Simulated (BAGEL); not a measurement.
**HF/3-21G (density fitting with cc-pvqz-jkfit) run of C4H8OS (ethyl thioacetate)**

Aim: the vertical ionisation energy of C4H8OS (ethyl thioacetate) at HF/3-21G (density fitting with cc-pvqz-jkfit), from 2 runs. 

The results are computed with BAGEL 1.2.2.

5 further runs of the same task are left out: 2 that didn't finish, 3 set aside as unsound or not needed.

**1. The molecule**

C4H8OS: 14 atoms, total charge 0, spin state singlet. SMILES: `CCSC(C)=O`. The shape is that of a PBE0-D4/def2-TZVP optimisation. This is one conformer, not always the lowest.

Bond lengths: C1–C2 1.515 Å, C2–S3 1.803 Å, S3–C4 1.770 Å, C4–C5 1.503 Å, C4–O6 1.203 Å, C1–H7 1.091 Å, C1–H8 1.092 Å, C1–H9 1.093 Å, C2–H10 1.091 Å, C2–H11 1.092 Å, C5–H12 1.090 Å, C5–H13 1.092 Å, C5–H14 1.091 Å. Some angles: C1–C2–S3 113.4°, C2–S3–C4 100.1°, S3–C4–C5 113.2°, S3–C4–O6 123.4°, C5–C4–O6 123.4°, C1–C2–H10 111.2°, C1–C2–H11 111.7°, S3–C2–H10 106.5°, S3–C2–H11 105.3°, C2–C1–H7 110.6°.

**2. The energy at HF/3-21G (density fitting with cc-pvqz-jkfit)**

hf.json reads:

```json
{ "bagel": [

{
  "title": "molecule",
  "basis": "3-21g",
  "df_basis": "cc-pvqz-jkfit",
  "angstrom": true,
  "geometry": [
    { "atom": "C", "xyz": [   -1.731090,   -1.355780,   -0.286560 ] },
    { "atom": "C", "xyz": [   -0.416140,   -1.488180,    0.454160 ] },
    { "atom": "S", "xyz": [    0.146810,    0.056630,    1.195280 ] },
    { "atom": "C", "xyz": [    0.929100,    0.805240,   -0.204820 ] },
    { "atom": "C", "xyz": [    1.484960,    2.170660,    0.087110 ] },
    { "atom": "O", "xyz": [    1.007220,    0.274410,   -1.281510 ] },
    { "atom": "H", "xyz": [   -1.633720,   -0.656740,   -1.117860 ] },
    { "atom": "H", "xyz": [   -2.524580,   -1.001430,    0.374100 ] },
    { "atom": "H", "xyz": [   -2.032230,   -2.325260,   -0.692790 ] },
    { "atom": "H", "xyz": [    0.381590,   -1.819770,   -0.212680 ] },
    { "atom": "H", "xyz": [   -0.488050,   -2.195470,    1.282920 ] },
    { "atom": "H", "xyz": [    1.391290,    2.444090,    1.137930 ] },
    { "atom": "H", "xyz": [    0.949830,    2.899810,   -0.525390 ] },
    { "atom": "H", "xyz": [    2.535020,    2.191800,   -0.209900 ] }
  ]
},
{
  "title": "hf"
},
{
  "title": "print",
  "file": "orbitals.molden",
  "orbitals": true
}

]}
```

Launch:

```sh
$ BAGEL_NUM_THREADS=1 BAGEL hf.json > hf.out
```

Output:

```text
* using 1 threads per process

  ===============================================================
  ===============================================================

  *** Geometry ***

  { "atom" : "C", "xyz" : [     -3.271286,     -2.562053,     -0.541520 ] },
  { "atom" : "C", "xyz" : [     -0.786391,     -2.812253,      0.858238 ] },
  { "atom" : "S", "xyz" : [      0.277431,      0.107015,      2.258752 ] },
  { "atom" : "C", "xyz" : [      1.755745,      1.521683,     -0.387054 ] },
  { "atom" : "C", "xyz" : [      2.806168,      4.101953,      0.164614 ] },
  { "atom" : "O", "xyz" : [      1.903370,      0.518560,     -2.421703 ] },
  { "atom" : "H", "xyz" : [     -3.087283,     -1.241059,     -2.112449 ] },
  { "atom" : "H", "xyz" : [     -4.770765,     -1.892428,      0.706947 ] },
  { "atom" : "H", "xyz" : [     -3.840358,     -4.394105,     -1.309183 ] },
  { "atom" : "H", "xyz" : [      0.721101,     -3.438867,     -0.401907 ] },
  { "atom" : "H", "xyz" : [     -0.922281,     -4.148837,      2.424367 ] },
  { "atom" : "H", "xyz" : [      2.629157,      4.618661,      2.150376 ] },
  { "atom" : "H", "xyz" : [      1.794919,      5.479847,     -0.992843 ] },
  { "atom" : "H", "xyz" : [      4.790494,      4.141902,     -0.396654 ] },

  Number of auxiliary basis functions:     1086

  Since a DF basis is specified, we compute 2- and 3-index integrals:
    o Being stored without compression. Storage requirement is 0.048 GB

  Number of basis functions:       74
  Number of electrons      :       56

    * METHOD: MOLECULE                             1.26

  *** RHF ***

  === Nuclear Repulsion ===
   299.7678462896

      * DIIS with orbital gradients will be used.

  === RHF iteration (3-21g) ===
      0       -625.08205746          0.01931767           0.20
      1       -625.17969022          0.01454448           0.19
      2       -625.25881196          0.00203600           0.19
      3       -625.26212389          0.00064675           0.19
      4       -625.26258824          0.00024404           0.19
      5       -625.26273925          0.00007168           0.19
      6       -625.26274777          0.00002084           0.20
      7       -625.26274821          0.00000621           0.20
      8       -625.26274825          0.00000208           0.19
      9       -625.26274825          0.00000064           0.19
     10       -625.26274826          0.00000025           0.19
     11       -625.26274826          0.00000011           0.19
     12       -625.26274826          0.00000006           0.20
     13       -625.26274826          0.00000002           0.20
     14       -625.26274826          0.00000001           0.20
    * SCF iteration converged.

    * Permanent dipole moment:
           (    0.065138,    -0.213327,    -0.301590) a.u.

    * METHOD: HF                                   3.30

    * METHOD: PRINT                                0.01

  ===============================================================
```

Run time: 4.8 s. Hardware: 1 thread of Arm Neoverse V2, shared host; peak memory 0.22 GiB.

**3. The doublet cation**

input.json reads:

```json
{ "bagel" : [

{
  "title" : "molecule",
  "basis" : "3-21g",
  "df_basis" : "cc-pvqz-jkfit",
  "angstrom" : true,
  "geometry" : [
    { "atom" : "C", "xyz" : [      -1.731090,      -1.355780,      -0.286560 ] },
    { "atom" : "C", "xyz" : [      -0.416140,      -1.488180,       0.454160 ] },
    { "atom" : "S", "xyz" : [       0.146810,       0.056630,       1.195280 ] },
    { "atom" : "C", "xyz" : [       0.929100,       0.805240,      -0.204820 ] },
    { "atom" : "C", "xyz" : [       1.484960,       2.170660,       0.087110 ] },
    { "atom" : "O", "xyz" : [       1.007220,       0.274410,      -1.281510 ] },
    { "atom" : "H", "xyz" : [      -1.633720,      -0.656740,      -1.117860 ] },
    { "atom" : "H", "xyz" : [      -2.524580,      -1.001430,       0.374100 ] },
    { "atom" : "H", "xyz" : [      -2.032230,      -2.325260,      -0.692790 ] },
    { "atom" : "H", "xyz" : [       0.381590,      -1.819770,      -0.212680 ] },
    { "atom" : "H", "xyz" : [      -0.488050,      -2.195470,       1.282920 ] },
    { "atom" : "H", "xyz" : [       1.391290,       2.444090,       1.137930 ] },
    { "atom" : "H", "xyz" : [       0.949830,       2.899810,      -0.525390 ] },
    { "atom" : "H", "xyz" : [       2.535020,       2.191800,      -0.209900 ] }
  ]
},

{ "title" : "uhf", "charge" : 1, "nopen" : 1 },

{ "title" : "print", "file" : "orbitals.molden", "orbitals" : true }

]}
```

Launch:

```sh
$ BAGEL_NUM_THREADS=1 BAGEL input.json > input.out
```

Output:

```text
* using 1 threads per process

  ===============================================================
  ===============================================================

  *** Geometry ***

  { "atom" : "C", "xyz" : [     -3.271286,     -2.562053,     -0.541520 ] },
  { "atom" : "C", "xyz" : [     -0.786391,     -2.812253,      0.858238 ] },
  { "atom" : "S", "xyz" : [      0.277431,      0.107015,      2.258752 ] },
  { "atom" : "C", "xyz" : [      1.755745,      1.521683,     -0.387054 ] },
  { "atom" : "C", "xyz" : [      2.806168,      4.101953,      0.164614 ] },
  { "atom" : "O", "xyz" : [      1.903370,      0.518560,     -2.421703 ] },
  { "atom" : "H", "xyz" : [     -3.087283,     -1.241059,     -2.112449 ] },
  { "atom" : "H", "xyz" : [     -4.770765,     -1.892428,      0.706947 ] },
  { "atom" : "H", "xyz" : [     -3.840358,     -4.394105,     -1.309183 ] },
  { "atom" : "H", "xyz" : [      0.721101,     -3.438867,     -0.401907 ] },
  { "atom" : "H", "xyz" : [     -0.922281,     -4.148837,      2.424367 ] },
  { "atom" : "H", "xyz" : [      2.629157,      4.618661,      2.150376 ] },
  { "atom" : "H", "xyz" : [      1.794919,      5.479847,     -0.992843 ] },
  { "atom" : "H", "xyz" : [      4.790494,      4.141902,     -0.396654 ] },

  Number of auxiliary basis functions:     1086

  Since a DF basis is specified, we compute 2- and 3-index integrals:
    o Being stored without compression. Storage requirement is 0.048 GB

  Number of basis functions:       74
  Number of electrons      :       56

    * METHOD: MOLECULE                             1.26

  *** Open-shell HF ***

  === Nuclear Repulsion ===
   299.7678462896

      * DIIS with orbital gradients will be used.

  === UHF iteration (3-21g) ===
      0       -624.70151145          0.04074293           0.40
      1       -624.79808867          0.03739406           0.39
      2       -624.84116635          0.03261085           0.39
      3       -624.94416674          0.00195180           0.39
      4       -624.94646177          0.00093985           0.39
      5       -624.94761630          0.00050366           0.39
      6       -624.94860038          0.00030008           0.39
      7       -624.94947661          0.00025738           0.39
      8       -624.95059260          0.00021683           0.39
      9       -624.95245971          0.00015333           0.39
     10       -624.95267636          0.00010628           0.39
     11       -624.95282479          0.00004563           0.39
     12       -624.95283153          0.00001403           0.39
     13       -624.95283288          0.00000838           0.39
     14       -624.95283416          0.00000486           0.39
     15       -624.95283434          0.00000359           0.39
     16       -624.95283444          0.00000258           0.39
     17       -624.95283446          0.00000208           0.39
     18       -624.95283448          0.00000163           0.39
     19       -624.95283451          0.00000091           0.39
     20       -624.95283452          0.00000053           0.39
     21       -624.95283453          0.00000034           0.39
     22       -624.95283453          0.00000023           0.39
     23       -624.95283453          0.00000010           0.39
     24       -624.95283453          0.00000005           0.39
     25       -624.95283453          0.00000004           0.39
     26       -624.95283453          0.00000004           0.39
     27       -624.95283453          0.00000003           0.39
     28       -624.95283453          0.00000002           0.39
     29       -624.95283453          0.00000002           0.39
     30       -624.95283453          0.00000002           0.40
     31       -624.95283453          0.00000001           0.39
     32       -624.95283453          0.00000001           0.40
    * SCF iteration converged.

    * S^2 (UHF) is 0.9549

    * Permanent dipole moment:
           (    0.119248,     0.053110,    -0.907443) a.u.

    * METHOD: UHF                                 13.37

    * METHOD: PRINT                                0.01

  ===============================================================
```

Wall time 15 s (1 thread of Arm Neoverse V2, shared host); peak memory 0.22 GiB.

**4. Results**

Level: HF/3-21G (density fitting with cc-pvqz-jkfit).

| quantity | value |
| --- | --- |
| singlet C4H8OS: total energy | -625.26275 Eh |
| singlet C4H8OS: dipole moment | 0.95 D |
| singlet C4H8OS: HOMO energy | -9.96 eV |
| singlet C4H8OS: LUMO energy | 4.20 eV |
| singlet C4H8OS: HOMO–LUMO gap | 14.15 eV |
| doublet cation: total energy | -624.95283 Eh |
| doublet cation: ⟨S²⟩ | 0.955 |
| vertical ionisation energy (to the doublet cation) | 8.433 eV |

What this shows: Removing an electron at fixed nuclei costs 8.43 eV (194 kcal/mol). −ε(HOMO) before ionisation, 9.96 eV, is 1.52 eV above this ionisation energy. ⟨S²⟩ (doublet cation) is 0.95 where a pure doublet has 0.75: the reference is spin-contaminated.
